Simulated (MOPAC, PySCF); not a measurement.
C4H6, SMILES `C=CC=C`, neutral singlet in the gas phase.

Cartesian coordinates (Å):
SMILES: C=CC=C
```xyz
10

C      1.7502    -0.3960    -0.4916
C      0.6560    -0.1118     0.2164
C     -0.6560     0.1117    -0.3633
C     -1.7502     0.3960     0.3448
H      2.7093    -0.5552    -0.0178
H      1.7164    -0.4777    -1.5719
H      0.7235    -0.0368     1.2984
H     -0.7235     0.0368    -1.4452
H     -1.7164     0.4778     1.4251
H     -2.7093     0.5553    -0.1291
```
Charge 0, multiplicity 1.

All levels are single points at this geometry (B3LYP-D3(BJ)/def2-TZVP); Pople sets use spherical d functions. Orbital energies aren't observables, and empty levels follow the basis.

B3LYP/6-311+G** in PySCF gives HOMO (eV) = -6.63.

Q: Estimate the HOMO (eV) from each of these levels: B3LYP-D3(BJ)/def2-TZVP in PySCF; B3LYP/3-21G in PySCF; B3LYP/6-31G* in PySCF; BP86/6-31G* in PySCF; M06-2X/6-31G* in PySCF; PBE/6-31G* in PySCF; SVWN5/6-31G* in PySCF; HF/3-21G in PySCF; HF/6-31G* in PySCF; AM1 in MOPAC; PM3 in MOPAC; PM7 in MOPAC.

A: 
```json
[
 {"level": "B3LYP-D3(BJ)/def2-TZVP in PySCF", "HOMO (eV)": "-6.60"},
 {"level": "B3LYP/3-21G in PySCF", "HOMO (eV)": "-6.32"},
 {"level": "B3LYP/6-31G* in PySCF", "HOMO (eV)": "-6.25"},
 {"level": "BP86/6-31G* in PySCF", "HOMO (eV)": "-5.56"},
 {"level": "M06-2X/6-31G* in PySCF", "HOMO (eV)": "-7.66"},
 {"level": "PBE/6-31G* in PySCF", "HOMO (eV)": "-5.47"},
 {"level": "SVWN5/6-31G* in PySCF", "HOMO (eV)": "-5.63"},
 {"level": "HF/3-21G in PySCF", "HOMO (eV)": "-8.73"},
 {"level": "HF/6-31G* in PySCF", "HOMO (eV)": "-8.64"},
 {"level": "AM1 in MOPAC", "HOMO (eV)": "-9.37"},
 {"level": "PM3 in MOPAC", "HOMO (eV)": "-9.45"},
 {"level": "PM7 in MOPAC", "HOMO (eV)": "-9.62"}
]
```
